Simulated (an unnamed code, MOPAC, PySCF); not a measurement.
Noncovalent pair: H2O (SMILES O) (first 3 atoms) with CH5N (SMILES CN); geometry from B3LYP-D3(BJ)/def2-TZVP, rigid monomers moved along the line of their centres of mass till H2···N5 is 3.43 Å.
(charge 0, multiplicity 1):
| atom | x (Å) | y (Å) | z (Å) |
|---|---|---|---|
| O | 0.0363 | 0.4871 | 0.4608 |
| H | -0.3013 | 0.5275 | 1.3802 |
| H | -0.5208 | -0.1525 | 0.0081 |
| C | 0.2950 | -0.5451 | 5.3447 |
| N | -0.6399 | 0.4421 | 4.7932 |
| H | 1.2786 | -0.3852 | 4.9038 |
| H | -0.0319 | -1.5447 | 5.0574 |
| H | 0.3918 | -0.5146 | 6.4359 |
| H | -0.3600 | 1.3834 | 5.0436 |
| H | -1.5743 | 0.3034 | 5.1590 |

Monomers are frozen at their geometry in the pair; levels with a basis set take the counterpoise correction. Rows marked so take none.

Frozen-core correlation. CBS(a, b) extrapolates the correlation energy as X⁻³ and adds the Hartree–Fock energy of set b. Rows in 6-311+G**, 6-31G*, STO-3G carry no dispersion term and start afresh at each structure (6-31G* with six Cartesian d functions). MP2/6-31G* freezes PySCF's default core. The state that PM3, PM7 reach isn't checked; PM7 holds dispersion and hydrogen-bond terms.

The values were computed with the unnamed code (Gaussian basis) for Hartree–Fock, density functionals and correlated methods; MOPAC for PM3, PM7 (differences of heats of formation); PySCF for 6-311+G** rows, 6-31G* rows, STO-3G rows, the dispersion terms. Each number belongs to the level named beside it.

Other levels give for the interaction energy: PBE/def2-TZVPPD -83.3; B3LYP/def2-TZVPPD -73.5; B3LYP-D3(BJ)/def2-TZVPPD -84.6; wB97M-V/def2-TZVPPD -85.1; MP2/CBS(aug-cc-pVDZ, aug-cc-pVTZ) + ΔCCSD(T)/aug-cc-pVDZ -84.7 meV.

**Question.** What do these common cheap choices give for the same quantity: PM3, PM7, HF/STO-3G (no counterpoise), HF/6-31G* (no counterpoise), B3LYP/6-31G*, B3LYP/6-311+G** (no counterpoise), M06-2X/6-31G* (no counterpoise), MP2/6-31G* (no counterpoise)?

**Answer.** PM3 -30.1; PM7 -129.0; HF/STO-3G (no counterpoise) -45.2; HF/6-31G* (no counterpoise) -100.4; B3LYP/6-31G* -80.9; B3LYP/6-311+G** (no counterpoise) -88.0; M06-2X/6-31G* (no counterpoise) -106.4; MP2/6-31G* (no counterpoise) -111.2 meV. They span -129.0 to -30.1 meV.

The unnamed code is a quantum-chemistry and plane-wave program.
